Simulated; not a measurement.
**CH4F radical: a reaction over two bond lengths**

How does the energy of the system H₂ + CH₂F, spin multiplicity 2 change over two coordinates at once? A grid of runs gives the map.

The runs use an electronic-structure code; UKS BHLYP-D4/def2-TZVP.

## (1) Reference run: CH₄F radical, relaxed

The input, input.yaml:

```yaml
crystal:
  periodic: [false, false, false]
  atoms:
    - { symbol: H, position_ang: [-0.796576, 0.448858, 0.159398] }
    - { symbol: H, position_ang: [-1.605645, 0.953227, 0.384212] }
    - { symbol: C, position_ang: [0.378718, -0.253002, -0.127154] }
    - { symbol: F, position_ang: [1.313075, 0.071475, 0.791351] }
    - { symbol: H, position_ang: [0.066309, -1.315736, -0.060816] }
    - { symbol: H, position_ang: [0.644018, 0.095079, -1.146889] }
magnetization:
  spin_polarized: true
  initial_magnetization: 1
basis:
  gaussian: { orbitals: def2-TZVP }
hamiltonian:
  xc: { name: BHLYP }
  dispersion: d4
output:
  forces: true
relax:
  f_tol: 0.02
  max_steps: 120
  constraints: [{ distance: [0, 2] }, { distance: [0, 1] }]
  escape_saddle: false
```

The run is started by

```bash
$ dft run input.yaml --threads 1 --pin off --max-ram 2560MiB --backend cpu --events-out ev --progress --plain --runs-dir out
```

What it wrote, shortened:

```text
Warning: RAYON_NUM_THREADS=1 ignored (pool sized by the plan → 1); use --threads N
[...]
Functional definition: BHLYP
[...]
572 factors; their error is unknown
[...]
mean field -3815.48613969 eV, -140.2165294043 hartree, gradient 4.1e-5 eV, S^2 0.768405; 0 other end points of the search recorded, 0 dependent functions left out
[...]
reference -3815.48626383 eV, -140.2165339662 hartree; 10, 9 occupied and 76, 77 virtual orbitals, 572 factors
relax step   1: F+E_penalty+E_count = -3815.53253311 eV  Δ(F+E_penalty+E_count) = +0.000e0 eV  max|allowed force component| = 9.597e-1 eV/Å  Δτ_max = 0.0000 Å  (30 SCF iters, accepted)
[...]
relax step   3: F+E_penalty+E_count = -3815.57023452 eV  Δ(F+E_penalty+E_count) = -3.172e-3 eV  max|allowed force component| = 2.282e-2 eV/Å  Δτ_max = 0.0099 Å  (34 SCF iters, accepted)
[...]
relax step   4: F+E_penalty+E_count = -3815.57029012 eV  Δ(F+E_penalty+E_count) = -5.560e-5 eV  max|allowed force component| = 3.195e-3 eV/Å  Δτ_max = 0.0032 Å  (26 SCF iters, accepted)
  distance H 0 - C 2 held at 1.398583 Å   reaction = +5.1048e-1 eV/Å
  distance H 0 - H 1 held at 0.979552 Å   reaction = +7.8979e-1 eV/Å
572 factors; their error is unknown
mean field -3815.52389250 eV, -140.2179167945 hartree, gradient 1.8e-5 eV, S^2 0.768334; 1 other end points of the search recorded, 0 dependent functions left out
[...]
reference -3815.52401562 eV, -140.2179213191 hartree; 10, 9 occupied and 76, 77 virtual orbitals, 572 factors
Total energy: -3815.57041324 eV, -140.2196264000 hartree
Atom 0 at    -0.798607     0.444724     0.152948 Å, force    -0.214920     0.157504     0.090278 eV/Å
Atom 1 at    -1.592757     0.961414     0.401702 Å, force     0.641528    -0.415417    -0.198384 eV/Å
Atom 2 at     0.371107    -0.262379    -0.143383 Å, force    -0.427322     0.258169     0.108060 eV/Å
Atom 3 at     1.280856     0.076694     0.780992 Å, force    -0.001492     0.000291    -0.000416 eV/Å
Atom 4 at     0.086938    -1.300682    -0.064590 Å, force    -0.000094    -0.003195     0.002480 eV/Å
Atom 5 at     0.652361     0.080131    -1.127567 Å, force     0.002299     0.002648    -0.002018 eV/Å
Dipole moment:    -0.060254    -0.188817    -0.277324 e Å
```

It took 7.8 s on 1 thread of Arm Neoverse V2, shared host; peak memory 0.14 GiB.

Relaxation path:

```
step  energy from step 1 (eV)  largest force component (eV/Å)
   1                   0.0000                          0.9597
   2                  -0.0345                          0.2785
   3                  -0.0377                          0.0228
   4                  -0.0378                          0.0032
```

Close pairs (by a distance rule), those that changed most:

```csv
bond,before (Å),after (Å),change (Å)
C3–H6,1.110,1.079,-0.030
C3–H5,1.110,1.079,-0.030
C3–F4,1.350,1.341,-0.009
```

## (2) Plan of the scan

First coordinate, distance H1–C3 (bond that forms): 13 values from 0.963 to 2.163 Å. Second coordinate, distance H1–H2 (bond that breaks): 13 values from 0.666 to 1.866 Å.

Relaxed at each point: all other coordinates. Energies count from a guessed transition structure relaxed with its forming and breaking bonds held. Points are written as (first, second).

Of the runs on the grid, 2 are shown in the steps below; the others differ only in the two coordinates.

## (3) Grid point (2.163 Å, 1.504 Å)

The input, input.yaml:

```yaml
crystal:
  periodic: [false, false, false]
  atoms:
    - { symbol: H, position_ang: [-1.082905, 0.63553, 0.249579] }
    - { symbol: H, position_ang: [-2.373092, 1.363608, 0.509072] }
    - { symbol: C, position_ang: [0.723281, -0.460682, -0.213649] }
    - { symbol: F, position_ang: [1.602979, -0.111821, 0.707457] }
    - { symbol: H, position_ang: [0.273, -1.426017, -0.077568] }
    - { symbol: H, position_ang: [0.856637, -0.000716, -1.174789] }
magnetization:
  spin_polarized: true
  initial_magnetization: 1
basis:
  gaussian: { orbitals: def2-TZVP }
hamiltonian:
  xc: { name: BHLYP }
  dispersion: d4
output:
  forces: true
relax:
  f_tol: 0.02
  max_steps: 50
  escape_saddle: false
  constraints: [{ distance: [0, 2] }, { distance: [0, 1] }]
```

The run is started by

```bash
$ dft run input.yaml --threads 1 --pin off --max-ram 2560MiB --backend cpu --events-out ev --progress --plain --runs-dir out
```

What it wrote, shortened:

```text
Warning: RAYON_NUM_THREADS=1 ignored (pool sized by the plan → 1); use --threads N
[...]
Functional definition: BHLYP
[...]
572 factors; their error is unknown
[...]
mean field -3813.26817605 eV, -140.1350207439 hartree, gradient 7.3e-5 eV, S^2 0.950725; 0 other end points of the search recorded, 0 dependent functions left out
[...]
reference -3813.26831817 eV, -140.1350259666 hartree; 10, 9 occupied and 76, 77 virtual orbitals, 572 factors
relax step   1: F+E_penalty+E_count = -3813.31192899 eV  Δ(F+E_penalty+E_count) = +0.000e0 eV  max|allowed force component| = 1.510e-1 eV/Å  Δτ_max = 0.0000 Å  (32 SCF iters, accepted)
[...]
relax step   5: F+E_penalty+E_count = -3813.31896951 eV  Δ(F+E_penalty+E_count) = -5.150e-5 eV  max|allowed force component| = 4.054e-2 eV/Å  Δτ_max = 0.0018 Å  (28 SCF iters, accepted)
[...]
  distance H 0 - H 1 held at 1.504000 Å   reaction = +2.9288e0 eV/Å
572 factors; their error is unknown
[...]
mean field -3813.27544270 eV, -140.1352877883 hartree, gradient 2.1e-5 eV, S^2 0.951215; 1 other end points of the search recorded, 0 dependent functions left out
[...]
reference -3813.27558481 eV, -140.1352930109 hartree; 10, 9 occupied and 76, 77 virtual orbitals, 572 factors
Total energy: -3813.31916410 eV, -140.1368945202 hartree
Atom 0 at    -1.097145     0.648290     0.258586 Å, force    -1.763639     0.944124     0.288275 eV/Å
Atom 1 at    -2.393006     1.370143     0.506962 Å, force     2.523723    -1.405587    -0.483409 eV/Å
Atom 2 at     0.708860    -0.448087    -0.204957 Å, force    -0.759730     0.461269     0.195068 eV/Å
Atom 3 at     1.618940    -0.127988     0.694945 Å, force    -0.001600    -0.000560    -0.001578 eV/Å
Atom 4 at     0.291009    -1.429726    -0.082305 Å, force     0.001433     0.002361    -0.000704 eV/Å
Atom 5 at     0.871241    -0.012730    -1.173129 Å, force    -0.000187    -0.001607     0.002348 eV/Å
Dipole moment:     0.037224    -0.223004    -0.269884 e Å
```

It took 12 s on 1 thread of Arm Neoverse V2, shared host; peak memory 0.14 GiB.

Along the way: (the energy doesn't fall at every step)

| step | energy from step 1 (eV) | largest force component (eV/Å) |
| --- | --- | --- |
| 1 | 0.0000 | 0.1510 |
| 2 | 0.0041 | 0.2299 |
| 3 | -0.0057 | 0.1200 |
| 4 | -0.0070 | 0.0621 |
| 5 | -0.0070 | 0.0405 |
| 6 | -0.0071 | 0.0024 |

Distances of close pairs at the start and the end, largest changes first:

```csv
bond,before (Å),after (Å),change (Å)
C3–F4,1.321,1.319,-0.001
C3–H6,1.074,1.074,+0.000
C3–H5,1.074,1.074,+0.000
```

On the map this point reads 217 kJ/mol.

## (4) Point (2.163 Å, 0.720 Å)

The input, input.yaml:

```yaml
crystal:
  periodic: [false, false, false]
  atoms:
    - { symbol: H, position_ang: [-1.20839, 0.703092, 0.270592] }
    - { symbol: H, position_ang: [-1.77999, 1.09197, 0.471706] }
    - { symbol: C, position_ang: [0.57995, -0.409076, -0.222856] }
    - { symbol: F, position_ang: [1.356772, 0.028274, 0.758475] }
    - { symbol: H, position_ang: [0.235043, -1.417174, -0.092335] }
    - { symbol: H, position_ang: [0.816517, 0.002817, -1.185478] }
magnetization:
  spin_polarized: true
  initial_magnetization: 1
basis:
  gaussian: { orbitals: def2-TZVP }
hamiltonian:
  xc: { name: BHLYP }
  dispersion: d4
output:
  forces: true
relax:
  f_tol: 0.02
  max_steps: 50
  escape_saddle: false
  constraints: [{ distance: [0, 2] }, { distance: [0, 1] }]
```

The run is started by

```bash
$ dft run input.yaml --threads 1 --pin off --max-ram 2560MiB --backend cpu --events-out ev --progress --plain --runs-dir out
```

What it wrote, shortened:

```text
Warning: RAYON_NUM_THREADS=1 ignored (pool sized by the plan → 1); use --threads N
[...]
Functional definition: BHLYP
[...]
572 factors; their error is unknown
[...]
mean field -3816.06975763 eV, -140.2379769679 hartree, gradient 8.2e-5 eV, S^2 0.755077; 0 other end points of the search recorded, 0 dependent functions left out
[...]
reference -3816.06989425 eV, -140.2379819884 hartree; 10, 9 occupied and 76, 77 virtual orbitals, 572 factors
relax step   1: F+E_penalty+E_count = -3816.10784560 eV  Δ(F+E_penalty+E_count) = +0.000e0 eV  max|allowed force component| = 6.171e-2 eV/Å  Δτ_max = 0.0000 Å  (25 SCF iters, accepted)
[...]
relax step   3: F+E_penalty+E_count = -3816.11007189 eV  Δ(F+E_penalty+E_count) = -1.950e-4 eV  max|allowed force component| = 2.984e-2 eV/Å  Δτ_max = 0.0170 Å  (32 SCF iters, accepted)
[...]
  distance H 0 - H 1 held at 0.720000 Å   reaction = -9.6795e-1 eV/Å
572 factors; their error is unknown
mean field -3816.07189977 eV, -140.2380556900 hartree, gradient 3.2e-5 eV, S^2 0.755227; 1 other end points of the search recorded, 0 dependent functions left out
[...]
reference -3816.07203676 eV, -140.2380607245 hartree; 10, 9 occupied and 76, 77 virtual orbitals, 572 factors
Total energy: -3816.11031296 eV, -140.2394673489 hartree
Atom 0 at    -1.188942     0.699280     0.275992 Å, force     0.478669    -0.361032    -0.214361 eV/Å
Atom 1 at    -1.749413     1.095783     0.492916 Å, force    -0.752827     0.533772     0.292919 eV/Å
Atom 2 at     0.585052    -0.425114    -0.240975 Å, force     0.282995    -0.163927    -0.062405 eV/Å
Atom 3 at     1.284588     0.068389     0.772188 Å, force    -0.009176    -0.008308    -0.015673 eV/Å
Atom 4 at     0.242242    -1.432466    -0.100935 Å, force    -0.000402    -0.001651     0.000837 eV/Å
Atom 5 at     0.826376    -0.005969    -1.199083 Å, force     0.000742     0.001146    -0.001317 eV/Å
Dipole moment:    -0.066294    -0.163316    -0.247412 e Å
```

Wall time 8.2 s (1 thread of Arm Neoverse V2, shared host); peak memory 0.14 GiB.

Step by step:

```
step  energy from step 1 (eV)  largest force component (eV/Å)
   1                   0.0000                          0.0617
   2                  -0.0020                          0.0421
   3                  -0.0022                          0.0298
   4                  -0.0023                          0.0171
```

Distances of close pairs at the start and the end, largest changes first:

```csv
bond,before (Å),after (Å),change (Å)
C3–F4,1.326,1.326,+0.001
C3–H6,1.073,1.073,-0.000
C3–H5,1.073,1.073,-0.000
H1–H2,0.720,0.720,+0.000
```

Energy on the map's scale: −52 kJ/mol.

## (5) All points together

169 points were computed. Energies in kJ/mol, from a guessed transition structure relaxed with its forming and breaking bonds held:

```csv
"distance H1–H2 (bond that breaks) (Å) ↓, distance H1–C3 (bond that forms) (Å) →",0.963,1.017,1.091,1.175,1.267,1.365,1.468,1.575,1.686,1.801,1.918,2.039,2.163
1.866,−13,−36,−45,−35,−8,30,74,120,166,206,240,265,285
1.742,−10,−34,−43,−33,−7,30,72,117,159,197,227,251,268
1.621,−6,−30,−40,−31,−7,29,69,111,150,183,210,231,246
1.504,0,−25,−37,−29,−6,27,64,102,136,165,187,204,217
1.389,8,−18,−31,−26,−6,23,56,89,117,140,158,171,180
1.278,18,−9,−25,−23,−7,18,45,71,93,110,123,131,137
1.171,33,3,−16,−18,−7,11,32,50,65,76,83,88,91
1.068,52,19,−4,−12,−7,4,16,27,35,40,42,44,44
0.970,77,41,12,−2,−5,−2,2,5,6,6,5,3,2
0.878,111,71,36,14,3,−3,−7,−11,−16,−20,−24,−28,−31
0.794,156,110,69,40,20,6,−6,−16,−26,−34,−40,−46,−50
0.720,211,161,113,76,48,26,8,−8,−21,−32,−41,−47,−52
0.666,265,211,158,115,81,54,31,12,−5,−17,−27,−35,−40
```

The dipole moment (D) at each point:

| distance H1–H2 (bond that breaks) (Å) ↓, distance H1–C3 (bond that forms) (Å) → | 0.963 | 1.017 | 1.091 | 1.175 | 1.267 | 1.365 | 1.468 | 1.575 | 1.686 | 1.801 | 1.918 | 2.039 | 2.163 |
| --- | --- | --- | --- | --- | --- | --- | --- | --- | --- | --- | --- | --- | --- |
| 1.866 | 1.94 | 1.92 | 1.88 | 1.82 | 1.75 | 1.68 | 1.62 | 1.59 | 1.62 | 1.70 | 1.77 | 1.77 | 1.74 |
| 1.742 | 1.93 | 1.91 | 1.86 | 1.81 | 1.74 | 1.67 | 1.61 | 1.59 | 1.64 | 1.72 | 1.78 | 1.78 | 1.73 |
| 1.621 | 1.91 | 1.89 | 1.85 | 1.79 | 1.73 | 1.66 | 1.61 | 1.61 | 1.66 | 1.74 | 1.78 | 1.77 | 1.72 |
| 1.504 | 1.89 | 1.86 | 1.82 | 1.77 | 1.71 | 1.65 | 1.61 | 1.63 | 1.69 | 1.75 | 1.77 | 1.75 | 1.69 |
| 1.389 | 1.86 | 1.84 | 1.80 | 1.75 | 1.69 | 1.64 | 1.62 | 1.65 | 1.70 | 1.74 | 1.74 | 1.71 | 1.65 |
| 1.278 | 1.84 | 1.81 | 1.77 | 1.73 | 1.68 | 1.64 | 1.63 | 1.66 | 1.70 | 1.72 | 1.70 | 1.65 | 1.59 |
| 1.171 | 1.82 | 1.79 | 1.76 | 1.71 | 1.67 | 1.64 | 1.64 | 1.66 | 1.68 | 1.67 | 1.64 | 1.59 | 1.54 |
| 1.068 | 1.81 | 1.78 | 1.75 | 1.71 | 1.67 | 1.64 | 1.64 | 1.65 | 1.64 | 1.62 | 1.58 | 1.54 | 1.51 |
| 0.970 | 1.81 | 1.78 | 1.75 | 1.71 | 1.67 | 1.64 | 1.63 | 1.62 | 1.60 | 1.57 | 1.54 | 1.51 | 1.48 |
| 0.878 | 1.84 | 1.81 | 1.76 | 1.72 | 1.67 | 1.64 | 1.61 | 1.59 | 1.56 | 1.53 | 1.51 | 1.49 | 1.47 |
| 0.794 | 1.89 | 1.84 | 1.78 | 1.73 | 1.67 | 1.63 | 1.59 | 1.56 | 1.54 | 1.51 | 1.49 | 1.48 | 1.46 |
| 0.720 | 1.94 | 1.88 | 1.81 | 1.73 | 1.67 | 1.62 | 1.58 | 1.55 | 1.52 | 1.50 | 1.48 | 1.47 | 1.46 |
| 0.666 | 1.99 | 1.91 | 1.82 | 1.73 | 1.67 | 1.61 | 1.57 | 1.54 | 1.51 | 1.49 | 1.47 | 1.46 | 1.45 |

Energy (kJ/mol) at eleven even steps along the easiest path on the interpolated surface, from (1.091 Å, 1.866 Å): −45, −42, −37, −30, −19, −5, −7, −20, −36, −46, −53.

## (6) What came out

| quantity | value |
| --- | --- |
| lowest point | (2.163 Å, 0.720 Å), −52 kJ/mol |
| highest computed point | (2.163 Å, 1.866 Å), 337 kJ/mol above the lowest |
| dipole moment (D) | 1.45 at (2.163 Å, 0.666 Å) to 1.99 at (0.963 Å, 0.666 Å); 1.46 at the lowest point |
| time for the whole task | 26 min on 1 thread, shared host |

**Reading.** The lowest computed point is at (2.163 Å, 0.720 Å), −52 kJ/mol from a guessed transition structure relaxed with its forming and breaking bonds held. It lies at the edge of the scanned range, so the true minimum may lie outside. The highest computed point, (2.163 Å, 1.866 Å), lies 337 kJ/mol above the lowest. Two valleys reach the map's edge, at (1.091 Å, 1.866 Å) and at (2.163 Å, 0.720 Å). On the interpolated surface the pass between them lies about 42 kJ/mol above the first of these points and 50 kJ/mol above the second.
